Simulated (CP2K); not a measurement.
# BPH6 (SMILES [BH3-][PH3+]): B3LYP/def2-SVPD

What is the energy change on altering one bond length of BPH6 at B3LYP/def2-SVPD? 

Program for the calculation: CP2K 2026.2.

## 1. The system as given

BPH6: 8 atoms, total charge 0, spin state singlet. As SMILES, `[BH3-][PH3+]`. Geometry: relaxed at PBE0-D4/def2-TZVP.

Bond lengths: B1–P2 1.910 Å, B1–H3 1.209 Å, B1–H4 1.209 Å, B1–H5 1.209 Å, P2–H6 1.408 Å, P2–H7 1.409 Å, P2–H8 1.408 Å. Some angles: B1–P2–H6 118.0°, B1–P2–H7 118.1°, B1–P2–H8 118.0°, P2–B1–H3 103.8°, P2–B1–H4 103.8°, P2–B1–H5 103.8°, H6–P2–H7 99.7°, H6–P2–H8 99.7°, H7–P2–H8 99.7°, H3–B1–H4 114.5°.

## 2. A single-point energy at B3LYP/def2-SVPD

calc.inp

```
&GLOBAL
  PROJECT_NAME calc
  RUN_TYPE ENERGY
  PRINT_LEVEL MEDIUM
&END
&FORCE_EVAL
  METHOD Quickstep
  &DFT
    BASIS_SET_FILE_NAME ./def2_svpd.basis
    POTENTIAL_FILE_NAME POTENTIAL
    CHARGE 0
    MULTIPLICITY 1
    &QS
      METHOD GAPW
      EPS_DEFAULT 1.0E-10
    &END
    &MGRID
      CUTOFF 280
      REL_CUTOFF 50
      NGRIDS 4
    &END
    &POISSON
      PERIODIC NONE
      POISSON_SOLVER WAVELET
    &END
    &SCF
      SCF_GUESS ATOMIC
      EPS_SCF 1.0E-07
      MAX_SCF 80
      ADDED_MOS 5
      &DIAGONALIZATION
        ALGORITHM STANDARD
      &END
      &MIXING
        METHOD DIRECT_P_MIXING
        ALPHA 0.4
      &END
    &END
    &XC
      &XC_FUNCTIONAL
        &HYB_GGA_XC_B3LYP
        &END
      &END
      &HF
        FRACTION 0.2
        &SCREENING
          EPS_SCHWARZ 1.0E-10
          SCREEN_ON_INITIAL_P F
        &END
        &INTERACTION_POTENTIAL
          POTENTIAL_TYPE COULOMB
        &END
        &MEMORY
          MAX_MEMORY 1050
        &END
      &END
    &END
    &PRINT
      &MOMENTS
        PERIODIC F
        REFERENCE COM
        MAX_MOMENT 1
      &END
      &MO ON
        ENERGIES T
        OCCUPATION_NUMBERS T
        NDIGITS 6
        &EACH
          QS_SCF 0
        &END
        ADD_LAST NUMERIC
      &END
      &LOWDIN ON
      &END
      &HIRSHFELD OFF
      &END
    &END
  &END
  &SUBSYS
    &CELL
      ABC [angstrom] 15.1 15.1 15.1
      PERIODIC NONE
    &END
    &COORD
      UNIT bohr
      B     -1.0508767     0.4293458    -1.7272097
      P      0.8199522    -0.3431743     1.2617701
      H     -3.2000622     0.6483650    -0.9828466
      H     -0.6950413    -1.3798780    -3.0764741
      H     -0.1048798     2.3700945    -2.4753523
      H      0.7914173     1.4280660     3.2480613
      H      3.4451597    -0.7186628     1.0338692
      H      0.1685636    -2.5420596     2.6127353
    &END
    &TOPOLOGY
      &CENTER_COORDINATES
      &END
    &END
    &KIND B
      BASIS_SET def2-SVPD
      POTENTIAL ALL
      LEBEDEV_GRID 194
      RADIAL_GRID 100
    &END
    &KIND P
      BASIS_SET def2-SVPD
      POTENTIAL ALL
      LEBEDEV_GRID 194
      RADIAL_GRID 100
    &END
    &KIND H
      BASIS_SET def2-SVPD
      POTENTIAL ALL
      LEBEDEV_GRID 194
      RADIAL_GRID 100
    &END
  &END
&END
```

Started as:

```
$ OMP_NUM_THREADS=1 cp2k.psmp -i calc.inp > calc.out 2>&1
```

The log of the run:

```text
CP2K| version string:                                       CP2K version 2026.2
[...]
 GLOBAL| Method name                                                        CP2K
[...]
 GLOBAL| Run type                                                         ENERGY
[...]
 DFT| Spin restricted Kohn-Sham (RKS) calculation                            RKS
 DFT| Multiplicity                                                             1
[...]
 DFT| Charge                                                                   0
[...]
 FUNCTIONAL| HYB_GGA_XC_B3LYP:
[...]
 QS| Method:                                                                GAPW
[...]
 QS| Density cutoff [a.u.]:                                                140.0
[...]
 QS| Relative density cutoff [a.u.]:                                        25.0
[...]
                             - Atoms:                                          8
[...]
                             - Spherical basis functions:                     92
[...]
 Number of electrons:                                                         26
[...]
     1 P_Mix/Diag. 0.40E+00    8.0     0.83683468      -369.8600988743 -3.70E+02
[...]
    14 DIIS/Diag.  0.20E-07    4.6     0.00000004      -369.6872321750  3.41E-13
  *** SCF run converged in    14 steps ***
[...]
  Overlap energy of the core charge distribution:               0.00001179407075
  Self energy of the core charge distribution:               -172.32292144370371
  Core Hamiltonian energy:                                   -197.02284565750006
  Hartree energy:                                              42.09121256931925
  Exchange-correlation energy:                                 -4.97962850802064
  Hartree-Fock Exchange energy:                                -5.71693968711607
[...]
                     Mulliken Population Analysis
 #  Atom  Element  Kind  Atomic population                           Net charge
       1     B        1          6.388611                             -1.388611
       2     P        2         15.272884                             -0.272884
       3     H        3          0.658213                              0.341787
       4     H        3          0.658113                              0.341887
       5     H        3          0.658225                              0.341775
       6     H        3          0.788007                              0.211993
       7     H        3          0.787968                              0.212032
       8     H        3          0.787978                              0.212022
 # Total charge                             26.000000                 -0.000000
[...]
  Dipole moment [Debye]
    X=  0.2092997E+01 Y= -0.8642960E+00 Z=  0.3343978E+01  Total=      4.0385434
 ENERGY| Total FORCE_EVAL ( QS ) energy [hartree]           -369.687232174967164
[...]
```

Run time: 72 s. Hardware: 1 thread of Arm Neoverse V1, shared host; peak memory 1.5 GiB.

## 3. The distorted shape at the same level

job.inp

```
&GLOBAL
    PROJECT job
    RUN_TYPE ENERGY
    PRINT_LEVEL MEDIUM
&END GLOBAL

&FORCE_EVAL
    METHOD QS
    &DFT
        BASIS_SET_FILE_NAME ./def2_svpd.basis
        POTENTIAL_FILE_NAME POTENTIAL
        ! Quickstep
        &QS
            METHOD GAPW
            EPS_DEFAULT 1.0E-10
        &END QS
        ! real-space grids
        &MGRID
            CUTOFF 280
            REL_CUTOFF 50
            NGRIDS 4
        &END MGRID
        ! no periodic images
        &POISSON
            PERIODIC NONE
            POISSON_SOLVER WAVELET
        &END POISSON
        &SCF
            SCF_GUESS ATOMIC
            EPS_SCF 1.0E-07
            MAX_SCF 100
            ADDED_MOS 3
            &DIAGONALIZATION
                ALGORITHM STANDARD
            &END DIAGONALIZATION
            &MIXING
                METHOD DIRECT_P_MIXING
                ALPHA 0.4
            &END MIXING
        &END SCF
        ! exchange and correlation
        &XC
            &XC_FUNCTIONAL
                &HYB_GGA_XC_B3LYP
                &END HYB_GGA_XC_B3LYP
            &END XC_FUNCTIONAL
            &HF
                FRACTION 0.2
                &SCREENING
                    EPS_SCHWARZ 1.0E-10
                &END SCREENING
                &MEMORY
                    MAX_MEMORY 1050
                &END MEMORY
            &END HF
        &END XC
        ! extra output
        &PRINT
            &MOMENTS
                PERIODIC F
                REFERENCE COM
                MAX_MOMENT 1
            &END MOMENTS
            &MO ON
                ENERGIES T
                OCCUPATION_NUMBERS T
                NDIGITS 6
                &EACH
                    QS_SCF 0
                &END EACH
                ADD_LAST NUMERIC
            &END MO
            &LOWDIN ON
            &END LOWDIN
            &HIRSHFELD OFF
            &END HIRSHFELD
            &MO_MOLDEN ON
                NDIGITS 8
            &END MO_MOLDEN
        &END PRINT
    &END DFT
    &SUBSYS
        ! vacuum box
        &CELL
            ABC 15.1 15.1 15.1
            PERIODIC NONE
        &END CELL
        &COORD
            UNIT bohr
            B     -1.3346701    -0.1528675    -1.5027707
            P      0.5361588    -0.9253875     1.4862091
            H     -3.4838556     0.0661518    -0.7584076
            H     -0.9788347    -1.9620913    -2.8520351
            H     -0.1048798     2.3700945    -2.4753523
            H      0.5076239     0.8458528     3.4725003
            H      3.1613663    -1.3008761     1.2583082
            H     -0.1152298    -3.1242729     2.8371743
        &END COORD
        &TOPOLOGY
            &CENTER_COORDINATES
            &END CENTER_COORDINATES
        &END TOPOLOGY
        &KIND B
            BASIS_SET def2-SVPD
            POTENTIAL ALL
            LEBEDEV_GRID 194
            RADIAL_GRID 100
        &END KIND
        &KIND P
            BASIS_SET def2-SVPD
            POTENTIAL ALL
            LEBEDEV_GRID 194
            RADIAL_GRID 100
        &END KIND
        &KIND H
            BASIS_SET def2-SVPD
            POTENTIAL ALL
            LEBEDEV_GRID 194
            RADIAL_GRID 100
        &END KIND
    &END SUBSYS
&END FORCE_EVAL
```

Started as:

```
$ OMP_NUM_THREADS=1 cp2k.psmp -i job.inp -o job.out
```

The log of the run (excerpt; [...] marks lines left out):

```text
CP2K| version string:                                       CP2K version 2026.2
[...]
 GLOBAL| Method name                                                        CP2K
[...]
 GLOBAL| Run type                                                         ENERGY
[...]
 DFT| Spin restricted Kohn-Sham (RKS) calculation                            RKS
 DFT| Multiplicity                                                             1
[...]
 DFT| Charge                                                                   0
[...]
 FUNCTIONAL| HYB_GGA_XC_B3LYP:
[...]
 QS| Method:                                                                GAPW
[...]
 QS| Density cutoff [a.u.]:                                                140.0
[...]
 QS| Relative density cutoff [a.u.]:                                        25.0
[...]
                             - Atoms:                                          8
[...]
                             - Spherical basis functions:                     92
[...]
 Number of electrons:                                                         26
[...]
     1 P_Mix/Diag. 0.40E+00    8.0     0.52114239      -369.7725461346 -3.70E+02
[...]
    14 DIIS/Diag.  0.80E-07    4.6     0.00000007      -369.6585575104 -1.48E-12
  *** SCF run converged in    14 steps ***
[...]
  Overlap energy of the core charge distribution:               0.00000800222941
  Self energy of the core charge distribution:               -172.32292144370371
  Core Hamiltonian energy:                                   -197.19144022185259
  Hartree energy:                                              42.23296405279470
  Exchange-correlation energy:                                 -4.92194776011336
  Hartree-Fock Exchange energy:                                -5.70081036017108
[...]
                     Mulliken Population Analysis
 #  Atom  Element  Kind  Atomic population                           Net charge
       1     B        1          6.133788                             -1.133788
       2     P        2         15.268743                             -0.268743
       3     H        3          0.675577                              0.324423
       4     H        3          0.675452                              0.324548
[...]
  Dipole moment [Debye]
    X=  0.1881091E+01 Y= -0.1403183E+01 Z=  0.3612490E+01  Total=      4.3078421
 ENERGY| Total FORCE_EVAL ( QS ) energy [hartree]           -369.658557510431024
[...]
```

Wall time 71 s (1 thread of Arm Neoverse V1, shared host); peak memory 1.5 GiB.

## 4. Summary of results

At B3LYP/def2-SVPD:

| quantity | value |
| --- | --- |
| first shape: total energy | -369.68723 Eh |
| first shape: dipole moment | 4.04 D |
| first shape: HOMO energy | -8.39 eV |
| first shape: LUMO energy | -0.20 eV |
| first shape: HOMO–LUMO gap | 8.19 eV |
| distorted shape: total energy | -369.65856 Eh |
| distorted shape: dipole moment | 4.31 D |
| distorted shape: HOMO energy | -7.54 eV |
| distorted shape: LUMO energy | -0.25 eV |
| distorted shape: HOMO–LUMO gap | 7.29 eV |
| energy change with the B1–H5 bond stretched from 1.209 to 1.572 Å | 0.780 eV |

**Reading.** With the B1–H5 bond stretched from 1.209 to 1.572 Å the energy rises by 0.78 eV (75.3 kJ/mol). The first shape isn't relaxed at this level, so the change isn't measured from a minimum.
